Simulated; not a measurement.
# HSiBe, doublet along the scale of all distances

Starting geometry (PBE0/def2-TZVP stationary point for this spin, not checked as a minimum):

```yaml
atoms:
  - { symbol: Si, position_ang: [0.0000, -0.0051, 0.5175] }
  - { symbol: Be, position_ang: [0.0000, -0.1204, -1.5493] }
  - { symbol: H, position_ang: [0.0000, 1.2179, -0.5688] }
```

From there all distances are scaled together; atoms are numbered as listed. Energies are in eV, counted from the starting geometry at the same level.

Basis 6-31G. Only valence electrons are correlated (noble-gas cores frozen). Prefix R: restricted or restricted open-shell reference; prefix U: unrestricted. Active spaces: valence = (7e, 9o) chosen from the atoms' valence shells.

Unrestricted rows (U) aren't spin-pure: their determinants' ⟨S²⟩ exceeds S(S+1) by up to 1.21, so they mix in states of higher spin, at the starting point too. Coupled cluster chose its determinant by a search with trial CCSD, here up to 0.68 eV above the lowest Hartree–Fock solution of its kind. Runs in a small pair space aren't shown, since their orbitals change along the scan. A value is left out where its run failed or describes another state than the reference as far as symmetry and spin tell, or, spin-broken singlets apart, can't be checked.

Full CI is exact within this basis and frozen core; it isn't the basis-set limit. The frozen core follows each run's orbitals, which can shift R against U totals by a few meV.

| scale of all distances | full CI | unpaired electrons (full CI) | error UCCSD | error UCCSDT | error RCCSDTQ | error UCCSDTQ | error NEVPT2 (valence space) | error MRCISD (valence space) |
| --- | --- | --- | --- | --- | --- | --- | --- | --- |
| 0.893 | 0.879 | 1.25 | 0.023 | -0.004 | 0.000 | -0.001 | 0.011 | 0.002 |
| 1.000 | 0.000 | 1.29 | 0.000 | 0.000 | 0.000 | 0.000 | 0.000 | 0.000 |
| 1.120 | 0.077 | 1.35 | 0.006 | 0.001 | 0.000 | 0.000 | -0.010 | -0.002 |
| 1.305 | 0.889 | 1.41 | 0.020 | 0.006 | 0.000 | 0.001 | -0.017 | -0.004 |
| 1.476 | 1.669 | 1.50 | 0.001 | 0.013 | 0.000 | 0.001 | -0.013 | -0.003 |
| 1.781 | 2.537 | 2.08 | -0.096 | 0.003 | 0.000 | 0.000 | -0.016 | -0.002 |
| 2.003 | 2.789 | 2.64 | -0.142 | -0.005 | 0.000* | 0.000 | -0.028 | -0.009 |
| 2.416 | 2.929 | 3.09 | -0.182 | -0.012 | – | -0.001 | -0.039 | -0.015 |

An asterisk marks runs whose energy the program itself flagged as in doubt.

Unpaired electrons are Σ n²(2−n)² over natural occupations. Errors are those of relative energies. In total energy the starting point itself misses full CI by: UCCSD 0.199, UCCSDT 0.012, RCCSDTQ 0.000, UCCSDTQ 0.000, NEVPT2 (valence space) 0.166, MRCISD (valence space) 0.016 eV.

Spread of the error over the points with a reference, to 2.416 (largest less smallest): RCCSDTQ 0.001 (7 of 8 points), UCCSDTQ 0.002, MRCISD (valence space) 0.017, UCCSDT 0.025, NEVPT2 (valence space) 0.050, UCCSD 0.205 eV.

Timing: 193 timed runs behind this (inputs of 3 atoms) took 0.3 s to 2.6 min of wall time each (median 2.9 s), on one thread of AMD EPYC 7B13. For example: PBE0/6-31G (8 runs), 1.4 to 3.8 s each; PBE/6-31G (8 runs), 1.6 to 4.9 s each; CCSD(T)/6-31G (16 runs), 1.3 to 9.5 s each; CCSDT(Q)/6-31G (16 runs), 3.1 to 20 s each; CCSDTQ/6-31G (16 runs), 23 s to 2.6 min each. Launch command: `dft run in.yaml --threads 1 --pin off --events-out ev --progress --plain --max-ram 2393MiB`. This isn't a like-for-like benchmark. The hosts were shared with other jobs. The program was a development build.
